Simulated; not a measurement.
Relaxation of [hydrogen isocyanide]+ (intended: bonds C1–N2, N2–H3; every atom displaced at random, sigma 0.40 A). Method: frozen-core CCSD(T)/def2-TZVP, unrestricted as run.

Input:
```yaml
crystal:
  periodic: [false, false, false]
  atoms:
    - { symbol: C, position_ang: [0.7277, -0.5234, -0.5682] }
    - { symbol: N, position_ang: [-0.2998, 0.6473, 0.4776] }
    - { symbol: H, position_ang: [-0.4279, -0.1239, 0.0906] }
basis:
  gaussian: { orbitals: def2-TZVP }
correlation:
  method: ccsd_t
scf:
  omitted_lower_state_checks: [cluster_reference, increment]
total_charge: 1
magnetization:
  spin_polarized: true
  initial_magnetization: 1
relax:
  f_tol: 0.004
  max_steps: 150
  escape_saddle: false
```

Output:

```
[...]
perturbative correction -0.39112274 eV, -0.0143734955 hartree
the calculation of the forces begins
relax step  12: F+E_penalty+E_count = -2525.58073206 eV  Δ(F+E_penalty+E_count) = -1.638e-3 eV  max|allowed force component| = 1.255e-1 eV/Å  Δτ_max = 0.0057 Å  (34 SCF iters, accepted)
these checks for a lower state are left out or cut short: starts, cluster_reference, orbital_swaps, neighbouring_geometries, increment
integrals: 0.06 GiB planned
493 factors; integrals over basis functions are off by at most 6.7e-4 eV
mean field: 0.10 GiB planned
mean field -2517.11383638 eV, -92.5022273260 hartree, gradient 4.9e-6 eV, S^2 1.056859; 0 other end points of the search recorded, 0 dependent functions left out
2 core orbitals not correlated
reference -2517.11383638 eV, -92.5022273260 hartree; 5, 4 occupied and 61, 62 virtual orbitals, 493 factors
densities: 0.33 GiB planned
second order -7.31603471 eV of doubles, -0.00000000 eV of singles
coupled cluster: 0.24 GiB planned
cycle   1  -7.41125647 eV  change   -9.5e-2 eV  update   9.1e-2  0.15 s
cycle   2  -7.79939309 eV  change   -3.9e-1 eV  update   4.7e-2  0.11 s
cycle   3  -8.03856774 eV  change   -2.4e-1 eV  update   3.4e-2  0.10 s
cycle   4  -8.06336728 eV  change   -2.5e-2 eV  update   1.2e-2  0.11 s
cycle   5  -8.06911680 eV  change   -5.7e-3 eV  update   4.5e-3  0.11 s
cycle   6  -8.07299785 eV  change   -3.9e-3 eV  update   2.5e-3  0.13 s
cycle   7  -8.07382342 eV  change   -8.3e-4 eV  update   1.1e-3  0.11 s
cycle   8  -8.07493284 eV  change   -1.1e-3 eV  update   4.1e-4  0.10 s
cycle   9  -8.07526324 eV  change   -3.3e-4 eV  update   1.2e-4  0.11 s
cycle  10  -8.07528697 eV  change   -2.4e-5 eV  update   3.3e-5  0.11 s
cycle  11  -8.07530761 eV  change   -2.1e-5 eV  update   1.1e-5  0.10 s
cycle  12  -8.07530896 eV  change   -1.4e-6 eV  update   4.5e-6  0.11 s
cycle  13  -8.07531008 eV  change   -1.1e-6 eV  update   2.5e-6  0.11 s
cycle  14  -8.07530732 eV  change    2.8e-6 eV  update   1.8e-6  0.10 s
cycle  15  -8.07530439 eV  change    2.9e-6 eV  update   1.1e-6  0.10 s
perturbative tasks: 0 of 16320
perturbative tasks: 816 of 16320
perturbative tasks: 1632 of 16320
perturbative tasks: 2448 of 16320
perturbative tasks: 3264 of 16320
perturbative tasks: 4080 of 16320
perturbative tasks: 4896 of 16320
perturbative tasks: 5712 of 16320
perturbative tasks: 6528 of 16320
perturbative tasks: 7344 of 16320
perturbative tasks: 8160 of 16320
perturbative tasks: 8976 of 16320
perturbative tasks: 9792 of 16320
perturbative tasks: 10608 of 16320
perturbative tasks: 11424 of 16320
perturbative tasks: 12240 of 16320
perturbative tasks: 13056 of 16320
perturbative tasks: 13872 of 16320
perturbative tasks: 14688 of 16320
perturbative tasks: 15504 of 16320
perturbative correction -0.39161779 eV, -0.0143916882 hartree
the calculation of the forces begins
relax step  13: F+E_penalty+E_count = -2525.58075856 eV  Δ(F+E_penalty+E_count) = -2.650e-5 eV  max|allowed force component| = 6.444e-2 eV/Å  Δτ_max = 0.0013 Å  (33 SCF iters, accepted)
these checks for a lower state are left out or cut short: starts, cluster_reference, orbital_swaps, neighbouring_geometries, increment
integrals: 0.06 GiB planned
493 factors; integrals over basis functions are off by at most 6.7e-4 eV
mean field: 0.10 GiB planned
mean field -2517.11425459 eV, -92.5022426948 hartree, gradient 6.7e-7 eV, S^2 1.055594; 0 other end points of the search recorded, 0 dependent functions left out
2 core orbitals not correlated
reference -2517.11425459 eV, -92.5022426948 hartree; 5, 4 occupied and 61, 62 virtual orbitals, 493 factors
densities: 0.33 GiB planned
second order -7.31775529 eV of doubles, -0.00000000 eV of singles
coupled cluster: 0.24 GiB planned
cycle   1  -7.41256052 eV  change   -9.5e-2 eV  update   9.1e-2  0.13 s
cycle   2  -7.80010839 eV  change   -3.9e-1 eV  update   4.7e-2  0.11 s
cycle   3  -8.03850110 eV  change   -2.4e-1 eV  update   3.4e-2  0.10 s
cycle   4  -8.06318948 eV  change   -2.5e-2 eV  update   1.2e-2  0.10 s
cycle   5  -8.06891218 eV  change   -5.7e-3 eV  update   4.4e-3  0.10 s
cycle   6  -8.07277112 eV  change   -3.9e-3 eV  update   2.5e-3  0.11 s
cycle   7  -8.07359933 eV  change   -8.3e-4 eV  update   1.1e-3  0.11 s
cycle   8  -8.07470110 eV  change   -1.1e-3 eV  update   4.1e-4  0.11 s
cycle   9  -8.07502963 eV  change   -3.3e-4 eV  update   1.2e-4  0.10 s
cycle  10  -8.07505410 eV  change   -2.4e-5 eV  update   3.3e-5  0.11 s
cycle  11  -8.07507398 eV  change   -2.0e-5 eV  update   1.0e-5  0.11 s
cycle  12  -8.07507561 eV  change   -1.6e-6 eV  update   3.8e-6  0.12 s
cycle  13  -8.07507550 eV  change    1.1e-7 eV  update   1.4e-6  0.10 s
perturbative tasks: 0 of 16320
perturbative tasks: 816 of 16320
perturbative tasks: 1632 of 16320
perturbative tasks: 2448 of 16320
perturbative tasks: 3264 of 16320
perturbative tasks: 4080 of 16320
perturbative tasks: 4896 of 16320
perturbative tasks: 5712 of 16320
perturbative tasks: 6528 of 16320
perturbative tasks: 7344 of 16320
perturbative tasks: 8160 of 16320
perturbative tasks: 8976 of 16320
perturbative tasks: 9792 of 16320
perturbative tasks: 10608 of 16320
perturbative tasks: 11424 of 16320
perturbative tasks: 12240 of 16320
perturbative tasks: 13056 of 16320
perturbative tasks: 13872 of 16320
perturbative tasks: 14688 of 16320
perturbative tasks: 15504 of 16320
perturbative correction -0.39145202 eV, -0.0143855965 hartree
the calculation of the forces begins
relax step  14: F+E_penalty+E_count = -2525.58078211 eV  Δ(F+E_penalty+E_count) = -2.355e-5 eV  max|allowed force component| = 1.577e-4 eV/Å  Δτ_max = 0.0011 Å  (32 SCF iters, accepted)
these checks for a lower state are left out or cut short: cluster_reference, increment
integrals: 0.06 GiB planned
493 factors; integrals over basis functions are off by at most 6.7e-4 eV
mean field: 0.10 GiB planned
mean field evaluation 384: about -2517.1141 eV, gradient 4.9e-2 eV
mean field -2517.11425459 eV, -92.5022426948 hartree, gradient 6.7e-7 eV, S^2 1.055594; 4 other end points of the search recorded, 0 dependent functions left out
2 core orbitals not correlated
reference -2517.11425459 eV, -92.5022426948 hartree; 5, 4 occupied and 61, 62 virtual orbitals, 493 factors
densities: 0.33 GiB planned
second order -7.31775529 eV of doubles, -0.00000000 eV of singles
coupled cluster: 0.24 GiB planned
cycle   1  -7.41256052 eV  change   -9.5e-2 eV  update   9.1e-2  0.14 s
cycle   2  -7.80010839 eV  change   -3.9e-1 eV  update   4.7e-2  0.13 s
cycle   3  -8.03850111 eV  change   -2.4e-1 eV  update   3.4e-2  0.14 s
cycle   4  -8.06318948 eV  change   -2.5e-2 eV  update   1.2e-2  0.13 s
cycle   5  -8.06891218 eV  change   -5.7e-3 eV  update   4.4e-3  0.14 s
cycle   6  -8.07277110 eV  change   -3.9e-3 eV  update   2.5e-3  0.12 s
cycle   7  -8.07359932 eV  change   -8.3e-4 eV  update   1.1e-3  0.12 s
cycle   8  -8.07470113 eV  change   -1.1e-3 eV  update   4.1e-4  0.13 s
cycle   9  -8.07502954 eV  change   -3.3e-4 eV  update   1.2e-4  0.13 s
cycle  10  -8.07505411 eV  change   -2.5e-5 eV  update   3.3e-5  0.12 s
cycle  11  -8.07507395 eV  change   -2.0e-5 eV  update   1.0e-5  0.11 s
cycle  12  -8.07507567 eV  change   -1.7e-6 eV  update   3.8e-6  0.11 s
cycle  13  -8.07507548 eV  change    1.9e-7 eV  update   1.4e-6  0.12 s
perturbative tasks: 0 of 16320
perturbative tasks: 816 of 16320
perturbative tasks: 1632 of 16320
perturbative tasks: 2448 of 16320
perturbative tasks: 3264 of 16320
perturbative tasks: 4080 of 16320
perturbative tasks: 4896 of 16320
perturbative tasks: 5712 of 16320
perturbative tasks: 6528 of 16320
perturbative tasks: 7344 of 16320
perturbative tasks: 8160 of 16320
perturbative tasks: 8976 of 16320
perturbative tasks: 9792 of 16320
perturbative tasks: 10608 of 16320
perturbative tasks: 11424 of 16320
perturbative tasks: 12240 of 16320
perturbative tasks: 13056 of 16320
perturbative tasks: 13872 of 16320
perturbative tasks: 14688 of 16320
perturbative tasks: 15504 of 16320
perturbative correction -0.39145201 eV, -0.0143855962 hartree
the calculation of the forces begins
Total energy: -2525.58078208 eV, -92.8133818413 hartree
Atom 0 at     1.032961     0.013558    -0.379788 Å, force     0.000061    -0.000074    -0.000064 eV/Å
Atom 1 at    -0.036904    -0.000512     0.013553 Å, force    -0.000093     0.000158     0.000123 eV/Å
Atom 2 at    -0.996057    -0.013046     0.366235 Å, force     0.000032    -0.000084    -0.000059 eV/Å
Dipole moment:    -0.094967    -0.001225     0.034929 e Å
Checks for a lower state left out: cluster_reference, increment
```

Vibrations at the relaxed geometry, end of the output:

```
perturbative tasks: 5712 of 16320
perturbative tasks: 6528 of 16320
perturbative tasks: 7344 of 16320
perturbative tasks: 8160 of 16320
perturbative tasks: 8976 of 16320
perturbative tasks: 9792 of 16320
perturbative tasks: 10608 of 16320
perturbative tasks: 11424 of 16320
perturbative tasks: 12240 of 16320
perturbative tasks: 13056 of 16320
perturbative tasks: 13872 of 16320
perturbative tasks: 14688 of 16320
perturbative tasks: 15504 of 16320
perturbative correction -0.39164773 eV, -0.0143927887 hartree
the calculation of the forces begins
mean field evaluation 192: about -2517.1111 eV, gradient 1.4e-2 eV
Total energy: -2525.58078077 eV, -92.8133817931 hartree
Atom 0 at     1.032961     0.013558    -0.379788 Å, force     0.000060    -0.000073    -0.000064 eV/Å
Atom 1 at    -0.036904    -0.000512     0.013553 Å, force    -0.000091     0.000156     0.000122 eV/Å
Atom 2 at    -0.996057    -0.013046     0.366235 Å, force     0.000031    -0.000082    -0.000058 eV/Å
Dipole moment:    -0.094967    -0.001225     0.034929 e Å
Vibrations: 604.78 604.79 2285.05 3548.59 cm⁻¹, zero-point energy 0.436623 eV
Checks for a lower state left out: cluster_reference, increment
```

Outcome: the intended bonds are there; minimum. <S²> of the reference determinant is 1.06 against 0.75 for a pure state, so the energy is that of a mixture of spin states. The T1 diagnostic is 0.056, a warning sign for a single-reference method. Bonds are judged by distance (1.2 times the sum of covalent radii, 1.32 for bridging hydrogen, 1.5 where pieces are held stiffly; atoms across a flat four-ring of two O, N, S or halogen bridges, and doubly bridged s-block atoms, are not joined).
